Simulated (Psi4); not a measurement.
# BNH6 (SMILES [BH3-][NH3+]): B2PLYP/def2-TZVP (density fitting for correlation)

Aim: the vertical singlet–triplet gap of BNH6 at B2PLYP/def2-TZVP (density fitting for correlation), from 2 runs. 

The calculation is run with Psi4 1.11.

2 further runs of the same task are left out: 2 set aside as unsound or not needed.

**1. The system as given**

The species is BNH6 (8 atoms), meant as a singlet with charge 0. As SMILES, `[BH3-][NH3+]`. The coordinates come from a PBE0-D4/def2-TZVP relaxation.

Bond lengths: B1–N2 1.639 Å, B1–H3 1.212 Å, B1–H4 1.212 Å, B1–H5 1.212 Å, N2–H6 1.015 Å, N2–H7 1.015 Å, N2–H8 1.015 Å. Some angles: B1–N2–H6 110.9°, B1–N2–H7 110.9°, B1–N2–H8 110.9°, N2–B1–H3 105.3°, N2–B1–H4 105.3°, N2–B1–H5 105.3°, H6–N2–H7 108.0°, H6–N2–H8 108.0°, H7–N2–H8 108.0°, H3–B1–H4 113.3°.

**2. A single-point energy at B2PLYP/def2-TZVP (density fitting for correlation)**

bh6n.py

```python
import psi4

psi4.set_memory(1600000000)
psi4.set_num_threads(1)
psi4.set_output_file('run.log', False)

m = psi4.geometry("""
0 1
B     -0.191300     0.250800    -0.775400
N      0.206500    -0.255100     0.731700
H     -0.078200    -0.728400    -1.481000
H     -1.332600     0.649700    -0.687200
H      0.604400     1.126600    -1.038400
H      0.140800     0.507000     1.398700
H      1.156600    -0.611300     0.755300
H     -0.414000    -0.996500     1.040500
units angstrom
symmetry c1
no_reorient
no_com
""")

psi4.set_options({
    'puream': True,
    'e_convergence': 1e-09,
    'd_convergence': 1e-08,
    'scf_type': 'pk',
    'dft_radial_points': 99,
    'dft_spherical_points': 590,
    'num_frozen_docc': 2,
})

result, w = psi4.energy("b2plyp/def2-TZVP", return_wfn=True)
print(f'b2plyp/def2-TZVP energy: {result:.10f} Eh')
```

Run with:

```bash
$ python bh6n.py
```

run.log:

```text
[...]
  Running in c1 symmetry.
[...]
  Nuclear repulsion =   40.754562783001901
[...]
  Multiplicity = 1
[...]
  Nalpha       = 9
  Nbeta        = 9
[...]
    Number of basis functions: 98
[...]
   @RKS iter   1:   -82.86081651035418   -4.14828e-01   6.08306e-03 DIIS/ADIIS
[...]
   @RKS iter   9:   -83.04441378993533   -3.50866e-11   8.26528e-09 DIIS
[...]
    Orbital Energies [Eh]
    ---------------------
    Doubly Occupied:
       1A    -14.915990     2A     -7.028897     3A     -1.077808
       4A     -0.627910     5A     -0.627877     6A     -0.598349
       7A     -0.423499     8A     -0.334419     9A     -0.334403
[...]
  @RKS Final Energy:   -83.04441378993533
   => Energetics <=
    Nuclear Repulsion Energy =             40.7545627830019015
    One-Electron Energy =                -191.1054589203820910
    Two-Electron Energy =                  73.6396604244148847
    DFT Exchange-Correlation Energy =      -6.3331780769700421
    Empirical Dispersion Energy =           0.0000000000000000
    VV10 Nonlocal Energy =                  0.0000000000000000
    Total Energy =                        -83.0444137899353336
[...]
 Multipole Moments:
 ------------------------------------------------------------------------------------
     Multipole            Electronic (a.u.)      Nuclear  (a.u.)        Total (a.u.)
 ------------------------------------------------------------------------------------
 L = 1.  Multiply by 2.5417464519 to convert [e a0] to [Debye]
 Dipole X            :         -0.5473298            1.0695850            0.5222552
 Dipole Y            :          0.4406960           -1.1047339           -0.6640379
 Dipole Z            :         -0.3513925            2.3296544            1.9782619
 Magnitude           :                                                    2.1510967
[...]
```

On the terminal:

```text
b2plyp/def2-TZVP energy: -83.1583927041 Eh
```

It took 32 s on 1 thread of AMD EPYC 7R43 (Zen 3), shared host; peak memory 0.81 GiB.

**3. The triplet**

bh6n.in

```
memory 1.6 GB

molecule molecule1 {
  0 3
  B     -0.191300     0.250800    -0.775400
  N      0.206500    -0.255100     0.731700
  H     -0.078200    -0.728400    -1.481000
  H     -1.332600     0.649700    -0.687200
  H      0.604400     1.126600    -1.038400
  H      0.140800     0.507000     1.398700
  H      1.156600    -0.611300     0.755300
  H     -0.414000    -0.996500     1.040500
  symmetry c1
  no_reorient
  no_com
}

set globals {
  basis def2-TZVP
  reference uks
  puream true
  e_convergence 1e-09
  d_convergence 1e-08
  scf_type pk
  dft_radial_points 99
  dft_spherical_points 590
  num_frozen_docc 2
  maxiter 100
}

E, wfn = energy('b2plyp', return_wfn=True)
```

Run with:

```bash
$ psi4 -n 1 bh6n.in bh6n.out
```

bh6n.out:

```text
[...]
  Running in c1 symmetry.
[...]
  Nuclear repulsion =   40.754562783001901
[...]
  Multiplicity = 3
[...]
  Nalpha       = 10
  Nbeta        = 8
[...]
    Number of basis functions: 98
[...]
   @UKS iter   1:   -82.58261127274255   -1.36622e-01   6.27051e-03 ADIIS/DIIS
[...]
   @UKS iter  28:   -82.78385159597693   -1.23492e-11   9.19833e-10 DIIS
[...]
   @S^2 Observed:                2.013520737E+00
[...]
    Orbital Energies [Eh]
    ---------------------
    Alpha Occupied:
       1A    -14.901977     2A     -7.156239     3A     -1.079556
       4A     -0.705174     5A     -0.628598     6A     -0.618196
       7A     -0.515773     8A     -0.503709     9A     -0.428517
      10A     -0.079874
    Alpha Virtual:
      11A      0.073100    12A      0.078362    13A      0.080564
      14A      0.115523    15A      0.153658    16A      0.154540
      17A      0.157618    18A      0.177836    19A      0.238321
      20A      0.281954    21A      0.308477    22A      0.321820
      23A      0.374105    24A      0.439931    25A      0.451502
[...]
  @UKS Final Energy:   -82.78385159597693
   => Energetics <=
    Nuclear Repulsion Energy =             40.7545627830019015
    One-Electron Energy =                -190.1123946199414263
    Two-Electron Energy =                  72.8413843943497170
    DFT Exchange-Correlation Energy =      -6.2674041533871279
    Empirical Dispersion Energy =           0.0000000000000000
    VV10 Nonlocal Energy =                  0.0000000000000000
    Total Energy =                        -82.7838515959769268
[...]
 Multipole Moments:
 ------------------------------------------------------------------------------------
     Multipole            Electronic (a.u.)      Nuclear  (a.u.)        Total (a.u.)
 ------------------------------------------------------------------------------------
 L = 1.  Multiply by 2.5417464519 to convert [e a0] to [Debye]
 Dipole X            :         -1.3951186            1.0695850           -0.3255336
 Dipole Y            :          1.0889744           -1.1047339           -0.0157595
 Dipole Z            :         -2.8140588            2.3296544           -0.4844044
 Magnitude           :                                                    0.5838391
[...]
```

Run time: 2.1 min. Hardware: 1 thread of AMD EPYC 7R43 (Zen 3), shared host; peak memory 0.8 GiB.

**4. Summary of results**

Level: B2PLYP/def2-TZVP (density fitting for correlation), 2 core orbitals frozen.

| quantity | value |
| --- | --- |
| singlet: total energy | -83.15839 Eh |
| singlet: HOMO energy (SCF part's orbitals) | -9.10 eV |
| singlet: LUMO energy (SCF part's orbitals) | 0.83 eV |
| singlet: HOMO–LUMO gap (SCF part's orbitals) | 9.93 eV |
| triplet: total energy | -82.89857 Eh |
| triplet: HOMO energy (SCF part's orbitals) (highest over α and β) | -2.17 eV |
| triplet: ⟨S²⟩ | 2.014 |
| vertical energy of the triplet above the singlet | 7.070 eV |

At this shape the triplet lies 7.07 eV (682 kJ/mol) above the singlet.
